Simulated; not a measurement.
**Reading a saddle point**

A first-order saddle point of CH$_{3}$FO$_{2}$S, singlet, PBE0-D4/def2-TZVP, with one imaginary mode of 1206i cm⁻¹:

H1  (0.168, 0.664, 1.142)
O2  (-0.499, -0.204, 0.816)
C3  (-0.251, -0.444, -0.401)
O4  (-0.919, -1.418, -0.974)
S5  (0.880, 0.403, -1.338)
H6  (1.155, 1.243, -0.057)
F7  (0.985, 1.555, 1.128)
H8  (-1.519, -1.799, -0.316)
(Å)

Computed with an electronic-structure code (basis: def2-TZVPP and def2-QZVPP); correlated methods freeze the cores. Extrapolation: Hartree–Fock as exp(−7.88 √X), correlation as X^−2.97.

(1) Which contacts change along the imaginary mode, and what lies on either side? (A judgement: the text doesn't fix the answer.)

(2) Which side is lower, and how far does the saddle lie above each? (Judge from chemistry; the value comes from the calculation.)

No T1 diagnostic of these runs exceeds 0.016.

Answers

(1) By the calculation: The step is CH₂O₂S ([OH][C]([OH])[S]) + HF → CH₂O₂S ([O][C]([OH])[SH]) + HF, with the molecules in contact on both sides. Shortening one way: H1–F7, S5–H6; lengthening the same way: H1–O2, H6–F7.
```json
{"pair": "H1–F7", "one side (Å)": "1.65", "saddle (Å)": "1.21", "other side (Å)": "0.95"}
{"pair": "S5–H6", "one side (Å)": "1.99", "saddle (Å)": "1.56", "other side (Å)": "1.35"}
{"pair": "H1–O2", "one side (Å)": "0.99", "saddle (Å)": "1.14", "other side (Å)": "1.63"}
{"pair": "H6–F7", "one side (Å)": "0.97", "saddle (Å)": "1.24", "other side (Å)": "2.10"}
```

(2) Computed: The side with H1–F7, S5–H6 short is lower by 0.265 eV; the saddle lies 0.670 eV above it and 0.405 eV above the other (CCSD(T) at an estimated basis limit (MP2 extrapolated from triple and quadruple zeta, plus CCSD(T) − MP2 in triple zeta); electronic energies).

Labels in which every atom is bracketed show which atoms are joined, not bond orders.

For scale, one of the runs: CCSD(T)/def2-TZVPP, 208 basis functions, launched by `dft run in.yaml --threads 4 --pin off --events-out ev --progress --plain --max-ram 9574MiB`. Time: 91 s of wall clock on 4 CPU threads of an Arm Neoverse V1; the host was shared. Peak host memory: 3 GiB.
